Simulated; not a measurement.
Born–Oppenheimer molecular dynamics of CO + H2S (5 atoms, charge 0, multiplicity 1). It starts from a relaxed structure.

These are results of RKS PBE-D4/cc-pVDZ, not measurements.

```yaml
ensemble: NVT, Langevin thermostat
time_step: 0.5 fs
steps_asked: 166
set_temperature: 100 K
friction: 0.01 /fs
seed: 896627
```

Frames 2.5 fs apart, positions in Å, forces in eV/Å.

Velocities at 45 fs (Å/ps):

```
S 1.38 -0.91 0.56
H 12.43 -1.39 -1.39
H -5.52 -5.84 -3.41
C -1.82 -1.09 0.75
O -5.86 -0.81 0.64
```

```xyz
5
Properties=species:S:1:pos:R:3:forces:R:3 time_fs=45 energy_less_start_eV=0.013 T=77
S 0.611 0.126 -1.962 -0.27 0.04 0.64
H -0.684 -0.198 -2.260 0.05 0.00 -0.07
H 0.278 0.231 -0.612 0.23 -0.06 -0.56
C -0.147 -0.017 1.847 -0.04 0.02 0.20
O -0.316 -0.042 2.981 0.04 -0.01 -0.21
5
Properties=species:S:1:pos:R:3:forces:R:3 time_fs=47.5 energy_less_start_eV=0.011 T=86
S 0.614 0.124 -1.960 0.35 0.13 0.30
H -0.655 -0.201 -2.267 -0.47 -0.13 -0.21
H 0.274 0.211 -0.633 0.13 -0.01 -0.07
C -0.151 -0.019 1.849 -0.07 0.02 0.37
O -0.331 -0.043 2.982 0.07 0.00 -0.39
5
Properties=species:S:1:pos:R:3:forces:R:3 time_fs=50 energy_less_start_eV=0.010 T=80
S 0.618 0.122 -1.958 0.34 0.05 -0.33
H -0.650 -0.214 -2.292 -0.28 -0.08 -0.13
H 0.277 0.193 -0.654 -0.05 0.01 0.48
C -0.154 -0.019 1.852 -0.04 0.02 0.16
O -0.346 -0.043 2.982 0.04 -0.01 -0.18
5
Properties=species:S:1:pos:R:3:forces:R:3 time_fs=52.5 energy_less_start_eV=0.008 T=77
S 0.622 0.120 -1.955 -0.35 -0.11 -0.39
H -0.666 -0.228 -2.325 0.42 0.11 0.12
H 0.278 0.167 -0.643 -0.06 -0.01 0.28
C -0.157 -0.019 1.855 0.00 0.02 -0.06
O -0.360 -0.044 2.981 0.00 -0.01 0.04
5
Properties=species:S:1:pos:R:3:forces:R:3 time_fs=55 energy_less_start_eV=0.010 T=81
S 0.625 0.118 -1.952 -0.55 -0.13 0.01
H -0.661 -0.238 -2.342 0.52 0.15 0.19
H 0.272 0.140 -0.622 0.03 -0.03 -0.19
C -0.158 -0.020 1.857 0.02 0.02 -0.20
O -0.375 -0.046 2.979 -0.03 -0.01 0.18
5
Properties=species:S:1:pos:R:3:forces:R:3 time_fs=57.5 energy_less_start_eV=0.006 T=93
S 0.628 0.115 -1.950 -0.04 0.02 0.39
H -0.628 -0.239 -2.349 -0.05 -0.01 0.03
H 0.268 0.111 -0.612 0.09 -0.02 -0.40
C -0.159 -0.020 1.858 0.00 0.01 -0.08
O -0.390 -0.048 2.978 -0.01 -0.01 0.06
5
Properties=species:S:1:pos:R:3:forces:R:3 time_fs=60 energy_less_start_eV=0.016 T=88
S 0.631 0.113 -1.948 0.75 0.23 0.40
H -0.592 -0.240 -2.350 -0.78 -0.23 -0.24
H 0.265 0.078 -0.625 0.04 0.00 -0.14
C -0.159 -0.019 1.859 -0.06 0.00 0.20
O -0.406 -0.050 2.978 0.06 0.00 -0.22
5
Properties=species:S:1:pos:R:3:forces:R:3 time_fs=62.5 energy_less_start_eV=0.011 T=97
S 0.635 0.111 -1.946 0.58 0.17 -0.11
H -0.591 -0.257 -2.356 -0.52 -0.16 -0.19
H 0.264 0.043 -0.644 -0.05 -0.01 0.32
C -0.160 -0.019 1.860 -0.11 -0.01 0.38
O -0.420 -0.051 2.978 0.10 0.01 -0.40
5
Properties=species:S:1:pos:R:3:forces:R:3 time_fs=65 energy_less_start_eV=0.009 T=77
S 0.640 0.108 -1.945 -0.35 -0.12 -0.35
H -0.616 -0.289 -2.368 0.39 0.12 0.10
H 0.267 0.007 -0.643 -0.03 0.00 0.27
C -0.161 -0.019 1.861 -0.12 -0.02 0.39
O -0.432 -0.051 2.976 0.11 0.02 -0.41
5
Properties=species:S:1:pos:R:3:forces:R:3 time_fs=67.5 energy_less_start_eV=0.021 T=57
S 0.644 0.107 -1.944 -0.87 -0.30 0.03
H -0.621 -0.318 -2.379 0.76 0.26 0.24
H 0.266 -0.030 -0.624 0.12 0.05 -0.25
C -0.161 -0.019 1.862 -0.06 -0.02 0.13
O -0.443 -0.051 2.972 0.05 0.01 -0.15
5
Properties=species:S:1:pos:R:3:forces:R:3 time_fs=70 energy_less_start_eV=0.015 T=76
S 0.646 0.105 -1.944 -0.48 -0.19 0.42
H -0.589 -0.331 -2.381 0.31 0.11 0.10
H 0.271 -0.060 -0.614 0.18 0.09 -0.50
C -0.160 -0.018 1.866 0.16 0.00 -0.68
O -0.452 -0.054 2.966 -0.16 -0.01 0.66
5
Properties=species:S:1:pos:R:3:forces:R:3 time_fs=72.5 energy_less_start_eV=0.025 T=60
S 0.647 0.102 -1.943 0.64 0.21 0.44
H -0.541 -0.331 -2.377 -0.69 -0.25 -0.25
H 0.290 -0.088 -0.628 0.06 0.05 -0.16
C -0.157 -0.016 1.870 0.36 0.02 -1.39
O -0.460 -0.055 2.961 -0.37 -0.04 1.37
```

Of the whole run (83 fs, mean temperature of the second half 76 K): The mean temperature of the second half is 24 % below the set value. A run of 0.083 ps of so small a system gives no equilibrium averages.

The run took 71 s on 1 thread of AMD EPYC 7B13 (Zen 3), with other jobs on the host, peak memory 0.1 GiB.
